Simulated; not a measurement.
# BH7Si2: comparison of dispersion corrections in Python

Wanted for BH7Si2: a comparison of dispersion corrections.

Program: an electronic-structure code through its Python package. The levels of theory stand in the script. These are calculated values, not measurements.

## 1. The system

Bond lengths: B1–Si2 1.893 Å, Si2–Si3 2.213 Å, B1–H4 1.118 Å, B1–H5 1.246 Å, Si2–H6 1.485 Å, Si2–H7 1.484 Å, Si3–H8 1.450 Å, Si3–H9 1.496 Å, Si3–H10 1.514 Å. Angles (14 of 15 angles, heavy atoms first): B1–Si2–Si3 107.3°, B1–Si2–H6 110.8°, B1–Si2–H7 110.7°, Si3–Si2–H6 110.2°, Si3–Si2–H7 109.3°, Si2–B1–H4 121.5°, Si2–B1–H5 119.4°, Si2–Si3–H8 110.6°, Si2–Si3–H9 110.4°, Si2–Si3–H10 109.4°, H6–Si2–H7 108.6°, H4–B1–H5 119.1°, H8–Si3–H9 112.8°, H8–Si3–H10 107.3°.

No structure file is read: the coordinates are typed or built in the script.

## 2. The code

bh7si2_disp.py

```python
from dataclasses import dataclass

import dft as az


@dataclass(frozen=True)
class RunConfig:
    basis_set: str = "def2-SVP"


cfg = RunConfig()

geometry_ang = [
    ("B", (-1.5825, 0.4735, -0.783)),
    ("Si", (0.2225, 0.7851, -0.3066)),
    ("Si", (0.9344, -1.0038, 0.7854)),
    ("H", (-2.1065, -0.4732, -0.5015)),
    ("H", (-2.2096, 1.3501, -1.4072)),
    ("H", (0.3394, 1.9908, 0.5531)),
    ("H", (1.0571, 0.9836, -1.5174)),
    ("H", (0.8878, -2.1739, -0.069)),
    ("H", (0.1628, -1.181, 2.0544)),
    ("H", (2.3776, -0.8025, 1.1948)),
]
bh7si2 = az.Crystal.molecule()
for symbol, xyz in geometry_ang:
    bh7si2 = bh7si2.atom(symbol, xyz)

calc = bh7si2.calculation().basis(gaussian=cfg.basis_set)
for name in ["b3lyp", "blyp"]:
    for correction in ("d3bj", "d4"):
        data = calc.functional(name, dispersion=correction).run(threads=1).report
        print(f"{name:8s} {correction:5s} total {data['free_energy_ev']:.5f} eV, of which dispersion {1000 * data['dispersion']['energy']['ev']:.2f} meV")
```

## 3. What the engine is handed

The package turns the script's settings into the engine's input (first run):

```yaml
crystal:
  periodic: [false, false, false]
  atoms:
    - { symbol: B, position_ang: [-1.5825, 0.4735, -0.783] }
    - { symbol: Si, position_ang: [0.2225, 0.7851, -0.3066] }
    - { symbol: Si, position_ang: [0.9344, -1.0038, 0.7854] }
    - { symbol: H, position_ang: [-2.1065, -0.4732, -0.5015] }
    - { symbol: H, position_ang: [-2.2096, 1.3501, -1.4072] }
    - { symbol: H, position_ang: [0.3394, 1.9908, 0.5531] }
    - { symbol: H, position_ang: [1.0571, 0.9836, -1.5174] }
    - { symbol: H, position_ang: [0.8878, -2.1739, -0.069] }
    - { symbol: H, position_ang: [0.1628, -1.181, 2.0544] }
    - { symbol: H, position_ang: [2.3776, -0.8025, 1.1948] }
basis:
  gaussian:
    orbitals: def2-SVP
hamiltonian:
  xc: b3lyp
  dispersion: d3bj
```

## 4. Launch

The run is started by

```bash
$ python bh7si2_disp.py
```

Log:

```text
b3lyp    d3bj  total -16539.88418 eV, of which dispersion -377.68 meV
b3lyp    d4    total -16539.82331 eV, of which dispersion -316.82 meV
blyp     d3bj  total -16537.23256 eV, of which dispersion -455.65 meV
blyp     d4    total -16537.20048 eV, of which dispersion -423.57 meV
```

It took 7.1 s on 1 thread of Arm Neoverse V2, shared host; peak memory 0.21 GiB.

## 5. Inputs of later runs

The engine's inputs for the other runs:

Run 2, against run 1:

```diff
@@ -19 +19 @@
-  dispersion: d3bj
+  dispersion: d4
```

Run 3, against run 1:

```diff
@@ -18 +18 @@
-  xc: b3lyp
+  xc: blyp
```

Run 4, against run 1:

```diff
@@ -18,2 +18,2 @@
-  xc: b3lyp
-  dispersion: d3bj
+  xc: blyp
+  dispersion: d4
```

## 6. Run by run

One row for each of the 4 runs:

| run | functional | dispersion | energy (eV) | SCF cycles | CPU time (s) |
| --- | --- | --- | --- | --- | --- |
| 1 | b3lyp | d3bj | -16539.8842 | 13 | 1.8 |
| 2 | b3lyp | d4 | -16539.8233 | 13 | 1.7 |
| 3 | blyp | d3bj | -16537.2326 | 14 | 1.6 |
| 4 | blyp | d4 | -16537.2005 | 14 | 1.6 |

Totals under unlike functionals or potentials can't be compared directly.

## 7. Outcome

```
         quantity                   value
dispersion energy  -455.65 to -316.82 meV
    runs compared                       4
```

The dispersion term depends on the functional it is damped for, so it isn't a property of the molecule alone. All 4 runs converged (13 to 14 cycles). The geometry is a force-field or estimated start, not a minimum of this method, and the basis set is short of its limit. D4 holds the three-body term, and d3bj doesn't. b3lyp holds the VWN-RPA fit, as in Gaussian; the form of ORCA and Turbomole is b3lyp5.
